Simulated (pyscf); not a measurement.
A first-order saddle from PySCF, ωB97X-D3(BJ)/def2-SVP:

```xyz
10

Cl     0.6228    -0.5559     2.2010
Ga    -0.8076    -0.5951     0.6001
Cl    -2.0276    -2.3122     0.1834
H     -1.7601     0.7656     0.6678
C      0.0151     0.1796    -1.1519
C     -0.9297     1.1686    -0.7706
H      1.0749     0.3784    -0.9716
H     -0.2418    -0.4923    -1.9752
H     -0.6026     2.0892    -0.2773
H     -1.9024     1.2297    -1.2683
```

Surface: singlet, charge 0. Lowest wavenumbers (cm⁻¹): 833i, 97, 118, 164, 205.

Task: Which two sides does it connect, and which bonds change?

Result: `[Cl][GaH][Cl]` + `[CH2]=[CH2]` ⇌ `[CH3][CH2][Ga]([Cl])[Cl]`, an addition across a multiple bond or ene-type step read from left to right: Ga–H broken and C–Ga, C–H formed. At ωB97M-D3(BJ)/def2-TZVP it lies +0.72 eV from the left side and +2.15 eV from the right (each side as separated species at their lowest minima found). On the reactant side the descent ends in a bound adduct (not fully relaxed), 0.57 eV under the separated species and 1.11 eV under the saddle at ωB97X-D3(BJ)/def2-TZVP. On the product side the descent ends in the same molecule with its ethyl group still nearly eclipsed (not shown to be a minimum), 0.16 eV over the lowest minimum found and 2.00 eV under the saddle at ωB97X-D3(BJ). At the saddle there is also a short C–Ga contact that neither side keeps. At ωB97X-D3(BJ) the barrier from the zero used here is 0.55 eV. One saddle was located; it need not be the lowest between these sides. Elements up to Kr have no core potential and no relativistic terms here.
